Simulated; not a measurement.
# What a trial cell of Ti₂Zn relaxes into

Level of theory: DFT PBE, scalar-relativistic, plane waves, PAW. Cutoff 420 eV, Γ-centred k mesh, Gaussian smearing, no spin polarisation in the final step.

Ti₂Zn was placed on the sites of a reported Hg2Rh cell (P4/mmm, No. 123), with Zn in place of Rh, Ti in place of Hg, at a guessed volume.

```xyz
3
Lattice="4.1746 0.0000 0.0000 0.0000 4.1746 0.0000 0.0000 0.0000 2.7500" Properties=species:S:1:pos:R:3 pbc="T T T"
Ti    0.0000    2.0873    1.3750
Ti    2.0873    0.0000    1.3750
Zn    0.0000    0.0000    0.0000
```

Cell and atoms relax at zero pressure; the relaxation can't lower the symmetry of the start. After a coarse first stage the cell is made exact in the group found at 0.06 Å.

The zero of energy is the elements' standard structures at the same level; no fitted shifts are applied.

Describe the relaxed structure.

It keeps P4/mmm (No. 123). Conventional cell: a = 4.330 Å, c = 2.967 Å. Ti has 4 Zn at 2.62 Å and 6 Ti at 2.97–3.06 Å; Zn has 8 Ti at 2.62 Å and 2 Zn at 2.97 Å.

```xyz
3
Lattice="4.3303 0.0000 0.0000 0.0000 4.3303 0.0000 0.0000 0.0000 2.9667" Properties=species:S:1:pos:R:3 pbc="T T T"
Ti    0.0000    2.1652    1.4834
Ti    2.1652    0.0000    1.4834
Zn    0.0000    0.0000    0.0000
```

What are its volume, energy, density and gap?

The volume per atom is 18.54 Å³. The density is 4.81 g/cm³. The energy over the elements is 0.37 eV/atom. The gap on the 10×10×16 mesh is 0 eV (a metal).

The final run used a 10×10×16 mesh on its 3-atom cell and 0.10 eV smearing. The k mesh leaves about 4 meV/atom of noise in metals. A structure relaxed within its symmetry needn't be a true minimum.

Cost: 3 runs of about 0.47 core-minutes in all, on Intel Xeon 6975P-C (Granite Rapids) (shared hosts).